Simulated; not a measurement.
`[AlH2][SiH3]`. The species carries charge 0 and has multiplicity 1.

Z-matrix (Å, degrees):
```
Si
Al 1 2.457
H 1 1.490 2 113.4
H 1 1.492 2 110.7 3 -121.0
H 1 1.492 2 110.6 3 120.9
H 2 1.589 1 121.5 3 0.3
H 2 1.589 1 119.5 3 -179.7
```

Task: List the harmonic frequencies (cm⁻¹, unscaled) at PBE0-D4/def2-TZVP. (An estimate is asked.)

Result: The calculation gave: 15i, 311, 358, 388, 536, 584, 766, 868, 933, 940, 1910, 1921, 2191, 2197, 2211.

Wall-clock times of runs on this molecule (7 atoms): PBE0-D4/def2-TZVP relaxation, 5.5 s; PBE0-D4/def2-TZVP vibrational analysis, 44 s. They ran on 2 threads (processor not recorded). The program was a development build.
